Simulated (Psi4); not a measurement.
# DSD-PBEP86/6-31G(d) (density fitting for correlation, spherical functions) run of C4H8O2 (1,4-dioxane)

What is the vertical ionisation energy of C4H8O2 (1,4-dioxane) at DSD-PBEP86/6-31G* (density fitting for correlation, spherical functions)? 

The calculation is run with Psi4 1.11.

1 further run of the same task is left out (set aside as unsound or not needed).

## 1. The structure to begin with

The species is C4H8O2 (14 atoms), meant as a singlet with charge 0. SMILES: `C1COCCO1`. The coordinates come from a PBE0-D4/def2-TZVP relaxation. This is one conformer, not always the lowest.

Bond lengths: C1–C2 1.512 Å, C2–O3 1.411 Å, O3–C4 1.411 Å, C4–C5 1.512 Å, C1–O6 1.411 Å, C5–O6 1.411 Å, C1–H7 1.101 Å, C1–H8 1.092 Å, C2–H9 1.101 Å, C2–H10 1.092 Å, C4–H11 1.092 Å, C4–H12 1.101 Å, C5–H13 1.092 Å, C5–H14 1.101 Å. Some angles: C1–C2–O3 110.8°, C2–C1–O6 110.8°, C2–O3–C4 110.4°, O3–C4–C5 110.8°, C4–C5–O6 110.8°, C1–O6–C5 110.4°, C1–C2–H9 109.5°, C1–C2–H10 110.9°, O3–C2–H9 109.9°, O3–C2–H10 107.1°.

## 2. The energy at DSD-PBEP86/6-31G(d) (density fitting for correlation, spherical functions)

File c4h8o2.dat:

```
memory 2200 mb

molecule m {
  0 1
  C      0.075620     1.378970     0.084180
  C      1.271750     0.472860     0.270990
  O      0.873400    -0.783850     0.773660
  C     -0.075620    -1.378970    -0.084180
  C     -1.271750    -0.472860    -0.270990
  O     -0.873400     0.783850    -0.773660
  H     -0.382830     1.588760     1.062700
  H      0.372440     2.325260    -0.373450
  H      1.789570     0.344670    -0.691890
  H      1.973270     0.898690     0.991770
  H     -0.372440    -2.325260     0.373450
  H      0.382830    -1.588760    -1.062700
  H     -1.973260    -0.898690    -0.991770
  H     -1.789560    -0.344670     0.691890
  symmetry c1
  no_reorient
  no_com
}

set basis 6-31G*
set puream true
set e_convergence 1e-09
set d_convergence 1e-08
set scf_type pk
set dft_radial_points 99
set dft_spherical_points 590
set num_frozen_docc 6

result = energy("dsd-pbep86")
```

Run with:

```bash
$ psi4 -i c4h8o2.dat -o c4h8o2.out -n 1
```

c4h8o2.out:

```text
[...]
  Running in c1 symmetry.
[...]
  Nuclear repulsion =  265.826298846471218
[...]
  Multiplicity = 1
[...]
  Nalpha       = 24
  Nbeta        = 24
[...]
    Number of basis functions: 100
[...]
   @RKS iter   1:  -306.44058451165915   -4.47495e-01   4.34209e-03 DIIS/ADIIS
[...]
   @RKS iter  10:  -306.54195864922741   -1.08002e-11   4.81620e-09 DIIS
[...]
    Orbital Energies [Eh]
    ---------------------
    Doubly Occupied:
       1A    -20.068119     2A    -20.068099     3A    -10.902995
       4A    -10.902971     5A    -10.902505     6A    -10.902491
       7A     -1.291077     8A     -1.248918     9A     -0.962956
      10A     -0.868266    11A     -0.819446    12A     -0.724541
      13A     -0.639314    14A     -0.596262    15A     -0.594444
      16A     -0.593345    17A     -0.573667    18A     -0.504076
      19A     -0.492348    20A     -0.468150    21A     -0.461746
      22A     -0.402763    23A     -0.398204    24A     -0.340555
[...]
  @RKS Final Energy:  -306.54195864922741
   => Energetics <=
    Nuclear Repulsion Energy =            265.8262988464712180
    One-Electron Energy =                -944.7247361253412237
    Two-Electron Energy =                 384.3230864940537117
    DFT Exchange-Correlation Energy =     -11.9666078644111220
    Empirical Dispersion Energy =           0.0000000000000000
    VV10 Nonlocal Energy =                  0.0000000000000000
    Total Energy =                       -306.5419586492274107
[...]
 Multipole Moments:
 ------------------------------------------------------------------------------------
     Multipole            Electronic (a.u.)      Nuclear  (a.u.)        Total (a.u.)
 ------------------------------------------------------------------------------------
 L = 1.  Multiply by 2.5417464519 to convert [e a0] to [Debye]
 Dipole X            :         -0.0000396            0.0000378           -0.0000018
 Dipole Y            :         -0.0000011           -0.0000000           -0.0000011
 Dipole Z            :         -0.0000003           -0.0000000           -0.0000003
 Magnitude           :                                                    0.0000021
[...]
```

Run time: 25 s. Hardware: 1 thread of INTEL XEON PLATINUM 8581C at 2.10GHz (Emerald Rapids), shared host; peak memory 1.1 GiB.

## 3. The doublet cation

File calc.inp:

```
memory 2200 MB

molecule {
  1 2
  C      0.075620     1.378970     0.084180
  C      1.271750     0.472860     0.270990
  O      0.873400    -0.783850     0.773660
  C     -0.075620    -1.378970    -0.084180
  C     -1.271750    -0.472860    -0.270990
  O     -0.873400     0.783850    -0.773660
  H     -0.382830     1.588760     1.062700
  H      0.372440     2.325260    -0.373450
  H      1.789570     0.344670    -0.691890
  H      1.973270     0.898690     0.991770
  H     -0.372440    -2.325260     0.373450
  H      0.382830    -1.588760    -1.062700
  H     -1.973260    -0.898690    -0.991770
  H     -1.789560    -0.344670     0.691890
  symmetry c1
  no_reorient
  no_com
}

set {
  basis 6-31G*
  reference uks
  puream true
  e_convergence 1e-09
  d_convergence 1e-08
  scf_type pk
  dft_radial_points 99
  dft_spherical_points 590
  num_frozen_docc 6
  maxiter 100
}

result, w = energy("dsd-pbep86", return_wfn=True)
```

Run with:

```bash
$ psi4 -n 1 calc.inp calc.out
```

calc.out:

```text
[...]
  Running in c1 symmetry.
[...]
  Nuclear repulsion =  265.826298846471218
[...]
  Multiplicity = 2
[...]
  Nalpha       = 24
  Nbeta        = 23
[...]
    Number of basis functions: 100
[...]
   @UKS iter   1:  -306.14201092872929   -1.48921e-01   2.95382e-03 ADIIS/DIIS
[...]
   @UKS iter  15:  -306.20212399179104   -8.52651e-12   7.60330e-09 DIIS
[...]
   @S^2 Observed:                7.661005992E-01
[...]
    Orbital Energies [Eh]
    ---------------------
    Alpha Occupied:
       1A    -20.376293     2A    -20.376272     3A    -11.142995
       4A    -11.142969     5A    -11.142492     6A    -11.142478
       7A     -1.575963     8A     -1.539004     9A     -1.209817
      10A     -1.123388    11A     -1.066410    12A     -0.963902
      13A     -0.894039    14A     -0.857841    15A     -0.838372
      16A     -0.832763    17A     -0.831866    18A     -0.788952
      19A     -0.739903    20A     -0.704780    21A     -0.691457
      22A     -0.677369    23A     -0.652472    24A     -0.626231
    Alpha Virtual:
      25A     -0.023947    26A      0.001256    27A      0.010824
[...]
  @UKS Final Energy:  -306.20212399179104
   => Energetics <=
    Nuclear Repulsion Energy =            265.8262988464712180
    One-Electron Energy =                -932.8478312072506924
    Two-Electron Energy =                 372.6670101829928967
    DFT Exchange-Correlation Energy =     -11.8476018140044737
    Empirical Dispersion Energy =           0.0000000000000000
    VV10 Nonlocal Energy =                  0.0000000000000000
    Total Energy =                       -306.2021239917910407
  UHF NO Occupations:
  HONO-2 :   22  A 1.9989475
  HONO-1 :   23  A 1.9944594
[...]
 Multipole Moments:
 ------------------------------------------------------------------------------------
     Multipole            Electronic (a.u.)      Nuclear  (a.u.)        Total (a.u.)
 ------------------------------------------------------------------------------------
 L = 1.  Multiply by 2.5417464519 to convert [e a0] to [Debye]
 Dipole X            :         -0.0000348            0.0000378            0.0000030
 Dipole Y            :         -0.0000031           -0.0000000           -0.0000031
 Dipole Z            :         -0.0000001           -0.0000000           -0.0000001
 Magnitude           :                                                    0.0000043
[...]
```

It took 45 s on 1 thread of INTEL XEON PLATINUM 8581C at 2.10GHz (Emerald Rapids), shared host; peak memory 1.1 GiB.

## 4. Results

At DSD-PBEP86/6-31G* (density fitting for correlation, spherical functions), 6 core orbitals frozen:

| quantity | value |
| --- | --- |
| singlet C4H8O2: total energy | -306.99505 Eh |
| singlet C4H8O2: HOMO energy (SCF part's orbitals) | -9.27 eV |
| singlet C4H8O2: LUMO energy (SCF part's orbitals) | 5.21 eV |
| singlet C4H8O2: HOMO–LUMO gap (SCF part's orbitals) | 14.48 eV |
| doublet cation: total energy | -306.66690 Eh |
| doublet cation: HOMO energy (SCF part's orbitals) (highest over α and β) | -15.53 eV |
| doublet cation: LUMO energy (SCF part's orbitals) (lowest over α and β) | -9.23 eV |
| doublet cation: ⟨S²⟩ | 0.766 |
| vertical ionisation energy (to the doublet cation) | 8.929 eV |

What this shows: Removing an electron at fixed nuclei costs 8.93 eV (862 kJ/mol). −ε(HOMO) before ionisation, 9.27 eV, is 0.34 eV above this ionisation energy.
